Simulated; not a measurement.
This geometry of C5H10 (15 atoms, charge 0, multiplicity 1) is a first-order saddle point.

The calculation used an electronic-structure code, RKS PBE0-D4/STO-3G.

```xyz
15
Properties=species:S:1:pos:R:3
C -1.134 -1.626 0.487
C -0.111 -0.482 0.580
C 1.167 -0.508 -0.248
C 0.076 0.496 -0.575
C 0.282 1.985 -0.302
H -1.586 -1.812 1.469
H -0.661 -2.558 0.150
H -1.941 -1.382 -0.216
H -0.005 -0.044 1.577
H 2.085 -0.140 0.215
H 1.312 -1.346 -0.934
H -0.512 0.278 -1.474
H -0.683 2.495 -0.176
H 0.815 2.464 -1.136
H 0.872 2.131 0.612
```

Problem. Which two structures does it join? (They come from a converged band through this point; their orientation in space is the band's.)

Solution. No bond is made or broken. The dihedral H8–C1–C2–C4 goes from 35 to -85°. The two ends are copies of one structure, up to a mirror image or an exchange of like atoms.

First end point:

```xyz
15
Properties=species:S:1:pos:R:3
C -1.021 -1.705 0.430
C -0.001 -0.570 0.512
C 1.091 -0.437 -0.538
C -0.040 0.578 -0.489
C 0.226 2.012 -0.034
H -1.944 -1.437 0.961
H -0.619 -2.622 0.882
H -1.274 -1.919 -0.616
H 0.290 -0.297 1.532
H 2.082 -0.118 -0.207
H 1.101 -1.153 -1.363
H -0.790 0.487 -1.283
H -0.695 2.476 0.347
H 0.596 2.623 -0.869
H 0.977 2.030 0.765
```

Last end point:

```xyz
15
Properties=species:S:1:pos:R:3
C -1.167 -1.588 0.498
C -0.136 -0.465 0.594
C 1.158 -0.538 -0.201
C 0.092 0.477 -0.582
C 0.324 1.968 -0.347
H -0.917 -2.406 1.188
H -1.201 -1.994 -0.520
H -2.170 -1.218 0.756
H -0.055 -0.009 1.587
H 2.071 -0.170 0.272
H 1.307 -1.396 -0.861
H -0.477 0.246 -1.490
H -0.632 2.502 -0.260
H 0.887 2.410 -1.181
H 0.894 2.129 0.577
```

Problem. How far does it lie above each of them?

Solution. 0.091 eV above the first and 0.091 eV above the second. This is the barrier of this one path; another mechanism may lie lower. Limits of this set-up: minimal basis.

Run time: 93 s on 1 thread of Arm Neoverse V1 (shared host), peak memory 0.099 GiB.
